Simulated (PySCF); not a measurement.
# H2O: NMR shifts at several levels of theory

Aim: compute the NMR shifts of H2O (`O`) at several levels, and see how far they spread and what each costs.

Programs: PySCF 2.14.0, with density-fitted response routines of our own. Each step states its level of theory. These are calculated values for one molecule in the gas phase, unless marked as measured. Atoms are numbered from 0 throughout.

### 1 The molecule as given

3 atoms, charge 0, multiplicity 1; geometry from: GFN2-xTB.

Bonds of the start (Å): O0–H1 0.96, O0–H2 0.96.

### 2 Shielding tensors: X3LYP/ANO-RCC-VDZP

The job: settings as JSON, then the geometry in Å.

```
{"job": {"kind": "nmr", "xc": "X3LYP", "basis": "ANO-RCC-VDZP", "pop": false}, "charge": 0, "multiplicity": 1}
O      0.004291     0.378521    -0.002555
H     -0.768585    -0.189524    -0.011120
H      0.775774    -0.191535     0.001121
```

Method: GIAO X3LYP/ANO-RCC-VDZP NMR shielding, non-relativistic, gas phase.

On the command line:

```sh
$ OMP_NUM_THREADS=1 python probes_run.py task.json out
```

The driver reads the jobs from task.json and runs them one after another.

What it wrote:

```text
coarse grid: 2328 points
cycle   1  E = -76.3420187317  dE =  1.988e-02  |g| = 6.490e-01  |ddm| = 1.994e+00
cycle   2  E = -76.2062332149  dE =  1.358e-01  |g| = 1.054e+00  |ddm| = 1.029e+00
cycle   3  E = -76.4275519129  dE = -2.213e-01  |g| = 2.512e-02  |ddm| = 6.181e-01
cycle   4  E = -76.4276749644  dE = -1.231e-04  |g| = 4.853e-03  |ddm| = 1.737e-02
cycle   5  E = -76.4276789775  dE = -4.013e-06  |g| = 5.566e-04  |ddm| = 3.290e-03
final grid: 21952 points
cycle   6  E = -76.4248995776  dE = -1.124e-05  |g| = 1.034e-03  |ddm| = 1.552e-02
cycle   7  E = -76.4248994671  dE =  1.105e-07  |g| = 1.344e-03  |ddm| = 1.376e-03
cycle   8  E = -76.4248998113  dE = -3.442e-07  |g| = 1.438e-04  |ddm| = 8.046e-04
cycle   9  E = -76.4248998155  dE = -4.220e-09  |g| = 2.630e-05  |ddm| = 9.827e-05
cycle  10  E = -76.4248998156  dE = -1.395e-10  |g| = 1.571e-06  |ddm| = 2.388e-05
converged SCF energy = -76.4248998156

GIAO shielding tensors (ppm)
atom      isotropic    diamagn.    paramagn.     s11        s22        s33       span
  0 O      331.566     379.464     -47.898    303.382    321.496    369.819     66.437
  1 H       30.939      31.426      -0.487     24.144     24.974     43.700     19.555
  2 H       30.938      31.421      -0.483     24.144     24.974     43.698     19.554
```

Run time: 0.47 s. Hardware: 1 thread of Intel Xeon at 2.30GHz, shared host.

The references, computed at this level on geometries of the same kind, shield at (ppm): ¹H TMS 31.86, ¹⁷O H2O 331.6. Their shielding less the atom's gives the shift. The references are single molecules in the gas phase, so shifts against H2O, NH3, PH3, H3PO4 or CFCl3 are not on the usual liquid scales and can be off by tens of ppm. This molecule is itself the reference for ¹⁷O, where its shift is zero by definition. Atoms listed in one row are averaged.

| atoms | environment | σ (ppm) | δ (ppm) |
| --- | --- | --- | --- |
| H1, H2 | hydrogen on an oxygen | 30.94 | 0.92 |
| O0 | oxygen bonded to 2 H | 331.6 | 0.0 |

### 3 NMR shieldings: PW91/ANO-RCC-VDZP

The job: settings as JSON, then the geometry in Å.

```
{"job": {"kind": "nmr", "xc": "PW91", "basis": "ANO-RCC-VDZP", "pop": false}, "charge": 0, "multiplicity": 1}
O      0.004291     0.378521    -0.002555
H     -0.768585    -0.189524    -0.011120
H      0.775774    -0.191535     0.001121
```

Level: GIAO PW91/ANO-RCC-VDZP NMR shielding, non-relativistic, gas phase.

What it wrote:

```text
coarse grid: 2328 points
cycle   1  E = -76.3192593279  dE =  7.263e-02  |g| = 7.347e-01  |ddm| = 2.003e+00
cycle   2  E = -75.9547315621  dE =  3.645e-01  |g| = 1.519e+00  |ddm| = 1.409e+00
cycle   3  E = -76.4297562836  dE = -4.750e-01  |g| = 2.539e-02  |ddm| = 9.662e-01
cycle   4  E = -76.4298905939  dE = -1.343e-04  |g| = 8.594e-03  |ddm| = 2.075e-02
cycle   5  E = -76.4299035192  dE = -1.293e-05  |g| = 1.555e-03  |ddm| = 5.496e-03
cycle   6  E = -76.4299039944  dE = -4.752e-07  |g| = 4.808e-05  |ddm| = 1.065e-03
final grid: 21952 points
cycle   7  E = -76.4265660063  dE = -1.759e-05  |g| = 1.221e-03  |ddm| = 2.102e-02
cycle   8  E = -76.4265659908  dE =  1.545e-08  |g| = 1.353e-03  |ddm| = 1.828e-03
cycle   9  E = -76.4265662963  dE = -3.055e-07  |g| = 5.384e-04  |ddm| = 1.049e-03
cycle  10  E = -76.4265663529  dE = -5.652e-08  |g| = 2.252e-05  |ddm| = 3.474e-04
cycle  11  E = -76.4265663530  dE = -1.139e-10  |g| = 1.216e-06  |ddm| = 2.482e-05
converged SCF energy = -76.4265663530

GIAO shielding tensors (ppm)
atom      isotropic    diamagn.    paramagn.     s11        s22        s33       span
  0 O      331.314     379.360     -48.046    301.549    323.346    369.049     67.499
  1 H       31.185      31.577      -0.391     24.501     25.347     43.708     19.208
  2 H       31.184      31.571      -0.387     24.500     25.347     43.706     19.206
```

Run time: 0.81 s. Hardware: 1 thread of Intel Xeon at 2.30GHz, shared host.

Key values: δ O0 0.0, H1 0.52 ppm (means over like atoms).

### 4 Shielding tensors: HF/pcseg-1

The job: settings as JSON, then the geometry in Å.

```
{"job": {"kind": "nmr", "xc": "HF", "basis": "pcseg-1", "pop": false}, "charge": 0, "multiplicity": 1}
O      0.004291     0.378521    -0.002555
H     -0.768585    -0.189524    -0.011120
H      0.775774    -0.191535     0.001121
```

Method: GIAO HF/pcseg-1 NMR shielding, non-relativistic, gas phase.

What it wrote:

```text
final grid: 21952 points
cycle   1  E = -75.9706187096  dE = -1.482e-01  |g| = 4.102e-01  |ddm| = 1.281e+00
cycle   2  E = -75.9955280995  dE = -2.491e-02  |g| = 2.119e-01  |ddm| = 3.411e-01
cycle   3  E = -76.0032546922  dE = -7.727e-03  |g| = 2.613e-02  |ddm| = 1.278e-01
cycle   4  E = -76.0034307129  dE = -1.760e-04  |g| = 5.539e-03  |ddm| = 1.869e-02
cycle   5  E = -76.0034428641  dE = -1.215e-05  |g| = 8.437e-04  |ddm| = 6.238e-03
cycle   6  E = -76.0034432228  dE = -3.586e-07  |g| = 1.526e-04  |ddm| = 1.195e-03
cycle   7  E = -76.0034432358  dE = -1.300e-08  |g| = 1.246e-05  |ddm| = 2.800e-04
cycle   8  E = -76.0034432358  dE = -6.781e-11  |g| = 2.136e-06  |ddm| = 1.797e-05
converged SCF energy = -76.0034432358

GIAO shielding tensors (ppm)
atom      isotropic    diamagn.    paramagn.     s11        s22        s33       span
  0 O      338.643     384.902     -46.259    317.632    334.763    363.534     45.902
  1 H       30.752      30.820      -0.068     23.366     24.738     44.153     20.787
  2 H       30.751      30.815      -0.064     23.365     24.737     44.151     20.786
```

Run time: 0.09 s. Hardware: 1 thread of Intel Xeon at 2.30GHz, shared host.

This run: δ O0 0.0, H1 1.60 ppm (means over like atoms).

### 5 Nuclear shieldings: LDA/pcseg-1

The job: settings as JSON, then the geometry in Å.

```
{"job": {"kind": "nmr", "xc": "LDA", "basis": "pcseg-1", "pop": false}, "charge": 0, "multiplicity": 1}
O      0.004291     0.378521    -0.002555
H     -0.768585    -0.189524    -0.011120
H      0.775774    -0.191535     0.001121
```

Method: GIAO LDA/pcseg-1 NMR shielding, non-relativistic, gas phase.

What it wrote:

```text
coarse grid: 2328 points
cycle   1  E = -75.7370474016  dE =  5.496e-02  |g| = 7.191e-01  |ddm| = 1.342e+00
cycle   2  E = -75.5286936928  dE =  2.084e-01  |g| = 1.274e+00  |ddm| = 1.175e+00
cycle   3  E = -75.8311542788  dE = -3.025e-01  |g| = 3.060e-02  |ddm| = 7.970e-01
cycle   4  E = -75.8313353369  dE = -1.811e-04  |g| = 5.748e-03  |ddm| = 2.094e-02
cycle   5  E = -75.8313408906  dE = -5.554e-06  |g| = 7.673e-04  |ddm| = 3.005e-03
final grid: 21952 points
cycle   6  E = -75.8456453617  dE = -8.976e-06  |g| = 2.858e-03  |ddm| = 7.845e-03
cycle   7  E = -75.8456424900  dE =  2.872e-06  |g| = 4.996e-03  |ddm| = 4.358e-03
cycle   8  E = -75.8456468759  dE = -4.386e-06  |g| = 1.203e-04  |ddm| = 2.815e-03
cycle   9  E = -75.8456468791  dE = -3.239e-09  |g| = 7.186e-06  |ddm| = 1.162e-04
cycle  10  E = -75.8456468791  dE = -9.209e-12  |g| = 1.208e-06  |ddm| = 3.674e-06
converged SCF energy = -75.8456468791

GIAO shielding tensors (ppm)
atom      isotropic    diamagn.    paramagn.     s11        s22        s33       span
  0 O      346.990     384.107     -37.116    324.410    352.035    364.526     40.115
  1 H       30.936      30.633       0.303     23.785     25.161     43.862     20.077
  2 H       30.935      30.629       0.306     23.784     25.160     43.860     20.076
```

It took 0.16 s on 1 thread of Intel Xeon at 2.30GHz, shared host.

Key values: δ O0 0.0, H1 0.46 ppm (means over like atoms).

### 6 Shielding tensors: PBE/pcseg-1

The job: settings as JSON, then the geometry in Å.

```
{"job": {"kind": "nmr", "xc": "PBE", "basis": "pcseg-1", "pop": false}, "charge": 0, "multiplicity": 1}
O      0.004291     0.378521    -0.002555
H     -0.768585    -0.189524    -0.011120
H      0.775774    -0.191535     0.001121
```

With the program's defaults for keys left out, this is: GIAO PBE/pcseg-1 NMR shielding, non-relativistic, gas phase.

What it wrote:

```text
coarse grid: 2328 points
cycle   1  E = -76.2108292572  dE =  5.404e-02  |g| = 7.090e-01  |ddm| = 1.360e+00
cycle   2  E = -76.0177277387  dE =  1.931e-01  |g| = 1.230e+00  |ddm| = 1.172e+00
cycle   3  E = -76.3023452076  dE = -2.846e-01  |g| = 3.016e-02  |ddm| = 7.934e-01
cycle   4  E = -76.3025234049  dE = -1.782e-04  |g| = 5.465e-03  |ddm| = 2.052e-02
cycle   5  E = -76.3025284901  dE = -5.085e-06  |g| = 7.569e-04  |ddm| = 2.905e-03
final grid: 21952 points
cycle   6  E = -76.3219882224  dE = -1.014e-05  |g| = 4.024e-03  |ddm| = 9.757e-03
cycle   7  E = -76.3219830159  dE =  5.206e-06  |g| = 6.747e-03  |ddm| = 6.209e-03
cycle   8  E = -76.3219910302  dE = -8.014e-06  |g| = 2.045e-04  |ddm| = 3.936e-03
cycle   9  E = -76.3219910392  dE = -8.979e-09  |g| = 5.654e-06  |ddm| = 1.576e-04
cycle  10  E = -76.3219910392  dE = -5.528e-12  |g| = 1.136e-06  |ddm| = 3.987e-06
converged SCF energy = -76.3219910392

GIAO shielding tensors (ppm)
atom      isotropic    diamagn.    paramagn.     s11        s22        s33       span
  0 O      339.017     383.168     -44.151    314.955    344.144    357.951     42.996
  1 H       31.435      31.069       0.365     24.430     25.996     43.878     19.447
  2 H       31.434      31.065       0.369     24.429     25.995     43.876     19.446
```

Run time: 0.24 s. Hardware: 1 thread of Intel Xeon at 2.30GHz, shared host.

This run: δ O0 0.0, H1 0.34 ppm (means over like atoms).

### 7 Shielding tensors: BLYP/pcseg-1

The job: settings as JSON, then the geometry in Å.

```
{"job": {"kind": "nmr", "xc": "BLYP", "basis": "pcseg-1", "pop": false}, "charge": 0, "multiplicity": 1}
O      0.004291     0.378521    -0.002555
H     -0.768585    -0.189524    -0.011120
H      0.775774    -0.191535     0.001121
```

Level: GIAO BLYP/pcseg-1 NMR shielding, non-relativistic, gas phase.

What it wrote:

```text
coarse grid: 2328 points
cycle   1  E = -76.2675982326  dE =  6.740e-02  |g| = 7.462e-01  |ddm| = 1.368e+00
cycle   2  E = -76.0326825544  dE =  2.349e-01  |g| = 1.331e+00  |ddm| = 1.275e+00
cycle   3  E = -76.3686442050  dE = -3.360e-01  |g| = 3.227e-02  |ddm| = 8.818e-01
cycle   4  E = -76.3688520202  dE = -2.078e-04  |g| = 6.279e-03  |ddm| = 2.397e-02
cycle   5  E = -76.3688587360  dE = -6.716e-06  |g| = 8.032e-04  |ddm| = 3.253e-03
final grid: 21952 points
cycle   6  E = -76.3891190828  dE = -1.082e-05  |g| = 1.250e-03  |ddm| = 8.440e-03
cycle   7  E = -76.3891188188  dE =  2.640e-07  |g| = 1.868e-03  |ddm| = 1.943e-03
cycle   8  E = -76.3891194398  dE = -6.209e-07  |g| = 2.162e-04  |ddm| = 1.180e-03
cycle   9  E = -76.3891194481  dE = -8.338e-09  |g| = 6.600e-06  |ddm| = 1.468e-04
cycle  10  E = -76.3891194481  dE = -8.100e-12  |g| = 7.196e-07  |ddm| = 4.376e-06
converged SCF energy = -76.3891194481

GIAO shielding tensors (ppm)
atom      isotropic    diamagn.    paramagn.     s11        s22        s33       span
  0 O      338.107     382.863     -44.756    314.275    344.262    355.784     41.509
  1 H       31.500      31.077       0.423     24.551     26.170     43.780     19.229
  2 H       31.499      31.073       0.426     24.550     26.169     43.778     19.228
```

Run time: 0.23 s. Hardware: 1 thread of Intel Xeon at 2.30GHz, shared host.

This run: δ O0 0.0, H1 0.40 ppm (means over like atoms).

(Part 1 of 2 ends here.)
